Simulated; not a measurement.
Computed with an electronic-structure code on PBE0-D4/def2-TZVP structures; ΔE is electronic, products minus reactants. CCSD(T)/CBS adds triple-zeta CCSD(T) − MP2 to the extrapolated MP2 energy (def2 sets, frozen cores). Functionals use def2-TZVPP. B3LYP here is the variant with VWN-RPA as its local correlation; programs differ in this. HSE06 is defined as in plane-wave codes.

Consider the isomerisation: `C=C1CC1F` → `CC1=CC1F`.

| level | ΔE (kcal/mol) | difference from CCSD(T)/CBS |
| --- | --- | --- |
| LDA (SPW92) | 1.3 | 0.8 |
| revPBE-D4 | 1.0 | 0.5 |
| BLYP-D4 | 1.5 | 1.0 |
| r2SCAN-D4 | 0.9 | 0.4 |
| B97M-V | 0.8 | 0.3 |
| PBE0-D4 | 0.8 | 0.3 |
| B3LYP-D4 | 1.3 | 0.8 |
| r2SCANh-D4 | 0.8 | 0.3 |
| r2SCAN0-D4 | 0.6 | 0.1 |
| HSE06-D4 | 0.8 | 0.3 |
| BHLYP-D4 | 1.2 | 0.7 |
| CAM-B3LYP-D4 | 1.1 | 0.6 |
| ωB97X-V | 0.5 | 0.0 |
| B2PLYP | 0.5 | 0.0 |
| PBE-QIDH | 0.0 | -0.5 |
| PBE | 0.9 | 0.4 |
| revPBE | 0.6 | 0.1 |
| BLYP | 1.3 | 0.8 |
| r2SCAN | 0.9 | 0.4 |
| PBE0 | 0.7 | 0.2 |
| B3LYP | 1.2 | 0.7 |
| r2SCANh | 0.8 | 0.3 |
| r2SCAN0 | 0.6 | 0.1 |
| HSE06 | 0.8 | 0.3 |
| BHLYP | 1.2 | 0.7 |
| CAM-B3LYP | 1.0 | 0.5 |
| HF/def2-SVP | 1.7 | 1.2 |
| CCSD/def2-SVP | 1.5 | 1.0 |
| CCSD(T)/def2-SVP | 1.4 | 0.9 |
| HF/def2-TZVPP | 1.0 | 0.5 |
| MP2/def2-TZVPP | -0.8 | -1.3 |
| SCS-MP2/def2-TZVPP | -0.1 | -0.6 |
| CCSD/def2-TZVPP | 1.3 | 0.8 |
| CCSD(T)/def2-TZVPP | 1.2 | 0.7 |
| HF/def2-QZVPP | 0.9 | 0.4 |
| MP2/def2-QZVPP | -1.2 | -1.7 |
| SCS-MP2/def2-QZVPP | -0.6 | -1.1 |
| HF/CBS(def2) | 0.9 | 0.4 |
| MP2/CBS(def2) | -1.5 | -2.0 |
| CCSD/CBS(def2) | 0.5 | 0.0 |
| CCSD(T)/CBS | 0.5 | 0 |

Largest T1 diagnostic among the species: 0.011.

At CCSD(T), def2-SVP lies +0.9 kcal/mol from the extrapolated value and def2-TZVPP +0.7 kcal/mol. Leaving LDA and LC-ωPBE aside and taking each functional with its dispersion term where it has one, the values spread over 1.5 kcal/mol, from PBE-QIDH to BLYP-D4.

CCSD(T)/CBS has its own doubt, a few kJ/mol and more with outer-core shells, so smaller differences from it don't rank the levels.

Wall times of runs on species here (10 atoms): revPBE-D4/def2-TZVPP single point (2 runs), 2 to 3.3 s each; PBE-D4/def2-TZVPP single point (2 runs), 2.6 to 4.1 s each; r2SCANh-D4/def2-TZVPP single point (2 runs), 4.9 to 6 s each; r2SCAN-D4/def2-TZVPP single point (2 runs), 5.5 to 7 s each; MP2/def2-QZVPP single point (2 runs), 24 to 38 s each; PBE0-D4/def2-TZVP vibrational analysis (2 runs), 2.4 to 4.7 min each. They ran on 2 threads of Arm Neoverse V2 or Intel Xeon Platinum 8259CL. The hosts were shared, so the times are rough. The program was a development build.
